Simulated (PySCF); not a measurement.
Structure problem from calculated spectra and properties.

Elements present: C, H and S. Monoisotopic mass: 88.0347 u.

| Quantity | Value |
| --- | --- |
| Dipole | 2.10 D [PBE/pcSseg-2] |
| Rotational structure | rotational constants A, B, C: 6.041, 4.373, 2.801 GHz [PBE0-D3(BJ)/def2-SVP] |
| NMR, other nuclei | isotropic shieldings of nuclei other than C and H, by class: 476 (1 S) ppm [GIAO PBE/pcSseg-2] |
| 13C NMR | chemical shifts (computed TMS as zero) by class: 40.3 (2 C), 37.1 (2 C) ppm [GIAO PBE/pcSseg-2] |
| 1H NMR | chemical shifts (computed TMS as zero) by class: 2.98 (4 H), 1.99 (4 H) ppm [GIAO PBE/pcSseg-2] |

Gas-phase values; electronic properties from PySCF, density fitting. Levels stand in brackets. Isolated species at its PBE0-D3(BJ)/def2-SVP geometry (one conformer only). NMR classes are plain means over equivalent atoms (diastereotopic ones count apart unless rotation or inversion swaps them), as if these changed places fast.

**Question.** Which formula fits the mass and the elements?

**Answer.** C4H8S (calculated 88.0347). No other formula that holds each of these elements comes within 0.0003 u with a fitting electron parity and a possible valence count.

**Question.** Give a SMILES that accounts for the data.

**Answer.** Numbering: `[CH2:1]1[CH2:2][CH2:3][S:4][CH2:5]1`. Its formula, C4H8S, gives 1 degree of unsaturation: 1 ring and 0 π bonds in the structure found. 4 carbons fall into 2 classes; from least to most shielded: ring sp3 carbon bound to sulfur [C3/C5] (40.3 ppm, 2 C), ring CH2 carbon [C1/C2] (37.1 ppm, 2 C). Hydrogen classes from least to most shielded: 4 H on 2 like atoms (sp3 carbon bound to sulfur), C3/C5 (2.98 ppm), 4 H on 2 ring CH2 carbons, C1/C2 (1.99 ppm, a mean of values up to 0.6 ppm apart in this geometry). The other shieldings belong to: 476 ppm, sulfide sulfur [S4]. The optimised geometry has point group C2 and is an asymmetric top. Structure: `C1CCSC1` (tetrahydrothiophene). Computed isomers that give other values at the same levels: `C=CSCC` (rotational constant A: 16.598 GHz; this holds for the one conformer computed); `CC1(C)CS1` (rotational constant A: 5.545 GHz; this holds for the one conformer computed); `CSC1CC1` (rotational constant A: 8.822 GHz; this holds for the one conformer computed). The assignments are read from this structure; whether some other isomer fits the data as well wasn't checked.

Wall times with 13 atoms in the input: PBE0-D3(BJ)/def2-SVP geometry optimisation (4 runs), 16 to 36 s each; PBE/pcSseg-2 NMR shielding, 47 s. They ran on one thread of Arm Neoverse V1 (where recorded). Each time covers all that its run computed. Some hosts were shared with other jobs.
